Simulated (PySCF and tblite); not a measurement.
The numbers below are computed, except where a source is named.
# C₄H₁₀S, numbered as in [CH3:1][CH2:2][CH2:3][CH2:4][SH:5]: conformational analysis

Level: PBE0-D3(BJ)/def2-SVP (IEF-PCM, chloroform)//GFN2-xTB, thermal terms from GFN2-xTB, symmetry numbers and mirror pairs counted. Conformers within 3 kcal/mol (GFN2-xTB free energy) were kept, 7 at most. GIAO shieldings: wB97X-D/pcSseg-1 (IEF-PCM, chloroform). TDDFT excitations: wB97X-D/def2-SVPD (IEF-PCM, chloroform). Shifts are against TMS (¹H), TMS (¹³C) at the same level. (PySCF 2.14, tblite 0.8.)

Torsions listed: C1–C2–C3–C4, C2–C3–C4–S5, C3–C4–S5–H5. Of a mirror pair one member is shown.

```json
{"conformer": "1", "shape": "-179°, 63°, 60°", "symmetry": "C1 (pair)", "E(GFN2) kcal/mol": "0.00", "E(DFT) kcal/mol": "0.00", "G(298.15 K) kcal/mol": "0.00", "weight %": "22.6", "dipole D": "1.95"}
{"conformer": "2", "shape": "175°, 69°, -70°", "symmetry": "C1 (pair)", "E(GFN2) kcal/mol": "0.45", "E(DFT) kcal/mol": "0.02", "G(298.15 K) kcal/mol": "0.02", "weight %": "21.9", "dipole D": "2.00"}
{"conformer": "3", "shape": "180°, -177°, -60°", "symmetry": "C1 (pair)", "E(GFN2) kcal/mol": "0.01", "E(DFT) kcal/mol": "0.19", "G(298.15 K) kcal/mol": "0.06", "weight %": "20.3", "dipole D": "2.10"}
{"conformer": "4", "shape": "70°, 62°, 60°", "symmetry": "C1 (pair)", "E(GFN2) kcal/mol": "0.53", "E(DFT) kcal/mol": "0.18", "G(298.15 K) kcal/mol": "0.29", "weight %": "13.9", "dipole D": "1.96"}
{"conformer": "5", "shape": "-68°, -179°, 60°", "symmetry": "C1 (pair)", "E(GFN2) kcal/mol": "0.45", "E(DFT) kcal/mol": "0.60", "G(298.15 K) kcal/mol": "0.59", "weight %": "8.3", "dipole D": "2.11"}
{"conformer": "6", "shape": "-179°, -65°, -176°", "symmetry": "C1 (pair)", "E(GFN2) kcal/mol": "1.46", "E(DFT) kcal/mol": "1.00", "G(298.15 K) kcal/mol": "0.70", "weight %": "6.9", "dipole D": "1.93"}
{"conformer": "7", "shape": "67°, 173°, 60°", "symmetry": "C1 (pair)", "E(GFN2) kcal/mol": "0.45", "E(DFT) kcal/mol": "0.75", "G(298.15 K) kcal/mol": "0.78", "weight %": "6.1", "dipole D": "2.10"}
```

Weights (%) against temperature:

| T (K) | 1 | 2 | 3 | 4 | 5 | 6 | 7 | S(mix) cal/mol/K |
| --- | --- | --- | --- | --- | --- | --- | --- | --- |
| 150 | 30.0 | 29.6 | 19.0 | 13.3 | 3.9 | 2.1 | 2.1 | 4.55 |
| 200 | 26.5 | 26.1 | 20.0 | 14.0 | 5.8 | 3.9 | 3.7 | 4.78 |
| 250 | 24.2 | 23.6 | 20.3 | 14.0 | 7.2 | 5.6 | 5.1 | 4.92 |
| 298.15 | 22.6 | 21.9 | 20.3 | 13.9 | 8.3 | 6.9 | 6.1 | 5.01 |
| 400 | 20.4 | 19.5 | 20.2 | 13.5 | 9.7 | 9.0 | 7.7 | 5.11 |

Averaged shifts at 298.15 K. ¹H: 2.53 (H4, 2H), 1.46 (H3, 2H), 1.44 (H2, 2H), 1.01 (H1, 3H) ppm. ¹³C: 40.5 (C3), 31.4 (C4), 25.0 (C2), 16.2 (C1) ppm.

Coordinates of conformer 1 (Å):

```xyz
15

C    -2.041    0.323   -0.284
C    -0.656   -0.302   -0.394
C     0.226    0.066    0.796
C     1.619   -0.536    0.699
S     2.566    0.085   -0.737
H    -2.545   -0.019    0.618
H    -2.651    0.050   -1.141
H    -1.969    1.408   -0.246
H    -0.175    0.036   -1.314
H    -0.749   -1.389   -0.449
H     0.304    1.154    0.869
H    -0.236   -0.296    1.720
H     1.569   -1.614    0.549
H     2.206   -0.327    1.593
H     2.529    1.368   -0.382
```

H on N, O and S are left out: they exchange, and hydrogen bonds move them by several ppm. Shifts are unscaled: against experiment ¹³C can be off by 15 ppm or more and ¹H by 0.8 ppm. For its torsions the set is small; conformers may be missing.

Search and properties took 7 min on 1 thread of Intel Xeon Platinum 8259CL @ 2.50GHz (shared host) (rough), launched as `OMP_NUM_THREADS=1 python ens_run.py task.json out`.
